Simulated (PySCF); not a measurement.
The group X on formyl-X is varied. Gas-phase values, no solvent. One relaxed conformer stands for each flexible species; it need not be the lowest. Strings in code marks are SMILES.

These are PBE-D3(BJ)/def2-TZVP // B3LYP-D3(BJ)/def2-TZVP (PySCF 2.14.0) values and carry that method's errors. All candidates: neutral, multiplicity 1. Delta-SCF ions had no search for a lower state. Excitations are Tamm–Dancoff values on a coarser integration grid. The basis has no diffuse functions, so Rydberg states are missing or too high.

```yaml
HOMO–LUMO gap: 3.65 eV
vertical ionisation energy (Delta-SCF): 10.72 eV
S1 excitation (TDA): 3.93 eV
```

**Question.** Identify which member has these values.
A. `CCC=O` (C–C–C–O torsion 124°)
B. `C=O`
C. `NC=O`
D. `CC(=O)C=O` (O–C–C–O torsion 180°)

**Answer.** B, `C=O`. The others give `NC=O`: 5.37 eV, 10.20 eV, 5.58 eV; `CCC=O` (C–C–C–O torsion 124°): 3.88 eV, 9.63 eV, 4.14 eV; `CC(=O)C=O` (O–C–C–O torsion 180°): 2.06 eV, 9.36 eV, 2.30 eV
